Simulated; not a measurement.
`C/C(Cl)=C\O` → `C=C(Cl)OC`  (isomerisation)

Computed with an electronic-structure code on PBE0-D4/def2-TZVP structures; ΔE is electronic, products minus reactants. CBS: MP2 limit from def2 TZ/QZ plus the TZ coupled-cluster correction, frozen cores. DFT in def2-TZVPP. B3LYP here is the variant with VWN-RPA as its local correlation; programs differ in this. One conformer a species, not always the lowest.

`C/C(Cl)=C\O`:

Z-matrix (Å, degrees):
```
C
C 1 1.486
H 1 1.093 2 110.9
H 1 1.093 2 110.9 3 119.4
H 1 1.094 2 112.3 3 -120.3
Cl 2 1.736 1 114.7 3 -60.1
C 2 1.331 1 127.5 3 119.9
O 7 1.352 2 126.6 1 0.0
H 7 1.082 2 121.4 1 180.0
H 8 0.962 7 109.9 2 -0.1
```

`C=C(Cl)OC`:

Z-matrix (Å, degrees):
```
C
O 1 1.420
H 1 1.088 2 105.9
H 1 1.092 2 111.1 3 -119.1
H 1 1.094 2 110.6 3 118.9
C 2 1.336 1 117.3 3 -176.7
Cl 6 1.746 2 115.6 1 -52.9
C 6 1.324 2 123.4 1 131.0
H 8 1.082 6 119.0 2 -4.9
H 8 1.079 6 121.1 2 173.6
```

```json
{"level": "PBE-D4", "ΔE (kJ/mol)": "47.6", "difference from CCSD(T)/CBS": "-1.8"}
{"level": "r2SCAN-D4", "ΔE (kJ/mol)": "45.0", "difference from CCSD(T)/CBS": "-4.4"}
{"level": "B3LYP-D4", "ΔE (kJ/mol)": "42.6", "difference from CCSD(T)/CBS": "-6.8"}
{"level": "ωB97M-V", "ΔE (kJ/mol)": "46.2", "difference from CCSD(T)/CBS": "-3.2"}
{"level": "B2PLYP", "ΔE (kJ/mol)": "44.8", "difference from CCSD(T)/CBS": "-4.6"}
{"level": "PBE", "ΔE (kJ/mol)": "47.6", "difference from CCSD(T)/CBS": "-1.8"}
{"level": "r2SCAN", "ΔE (kJ/mol)": "45.0", "difference from CCSD(T)/CBS": "-4.4"}
{"level": "PBE0", "ΔE (kJ/mol)": "50.0", "difference from CCSD(T)/CBS": "0.6"}
{"level": "HF/def2-TZVPP", "ΔE (kJ/mol)": "39.8", "difference from CCSD(T)/CBS": "-9.6"}
{"level": "CCSD/def2-TZVPP", "ΔE (kJ/mol)": "46.9", "difference from CCSD(T)/CBS": "-2.5"}
{"level": "CCSD(T)/def2-TZVPP", "ΔE (kJ/mol)": "46.7", "difference from CCSD(T)/CBS": "-2.7"}
{"level": "MP2/def2-QZVPP", "ΔE (kJ/mol)": "51.9", "difference from CCSD(T)/CBS": "2.5"}
{"level": "SCS-MP2/def2-QZVPP", "ΔE (kJ/mol)": "48.2", "difference from CCSD(T)/CBS": "-1.2"}
{"level": "HF/CBS(def2)", "ΔE (kJ/mol)": "40.0", "difference from CCSD(T)/CBS": "-9.4"}
{"level": "MP2/CBS(def2)", "ΔE (kJ/mol)": "53.1", "difference from CCSD(T)/CBS": "3.7"}
{"level": "CCSD/CBS(def2)", "ΔE (kJ/mol)": "49.7", "difference from CCSD(T)/CBS": "0.3"}
{"level": "CCSD(T)/CBS", "ΔE (kJ/mol)": "49.4", "difference from CCSD(T)/CBS": "0"}
```

Largest T1 diagnostic among the species: 0.011.

In def2-TZVPP, CCSD(T) changes the Hartree–Fock value by +6.8 kJ/mol (the triples alone add −0.2 kJ/mol) and MP2 changes it by +10.4 kJ/mol.

CCSD(T)/CBS has its own doubt, a few kJ/mol and more with outer-core shells, so smaller differences from it don't rank the levels.

Wall times of runs on species here (10 atoms): PBE-D4/def2-TZVPP single point (2 runs), 1.9 to 2.3 s each; r2SCAN-D4/def2-TZVPP single point (2 runs), 3.5 to 3.8 s each; B97M-V/def2-TZVPP single point, 6 s; wB97M-V/def2-TZVPP single point (2 runs), 8 to 8.5 s each; PBE0-D4/def2-TZVP relaxation (2 runs), 18 to 26 s each; PBE0-D4/def2-TZVP vibrational analysis, 2 min. They ran on 4 threads of Arm Neoverse V2 or Intel Xeon Platinum 8259CL. The hosts were shared, and the program was a development build.
